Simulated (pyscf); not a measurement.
A first-order saddle from PySCF, ωB97X-D3(BJ)/def2-SVP:

```
O
C 1 1.2366
F 2 1.2816 1 122.64
F 2 1.2818 1 122.54 3 -159.00
Si 1 1.8972 2 108.62 3 -100.61
F 5 1.6063 1 118.67 2 82.86
F 5 1.6068 6 120.00 1 164.68
F 5 1.6166 6 98.79 7 105.29
F 5 1.7683 6 90.72 8 163.72
```

Surface: singlet, charge 0. Lowest wavenumbers (cm⁻¹): 298i, 10, 75, 174, 193.

**Question.** Which two sides does it connect, and which bonds change?

**Answer.** F–C(F)(F)–O–Si(F)(F)–F ⇌ O=C(F)–F + F–Si(F)(F)–F, an elimination read from left to right: C–F, O–Si broken and F–Si formed. At ωB97M-D3(BJ)/def2-TZVP it lies +29.9 kcal/mol from the left side (each side as separated species at their lowest minima found). This is the saddle that the search found; another between the same sides may lie lower.
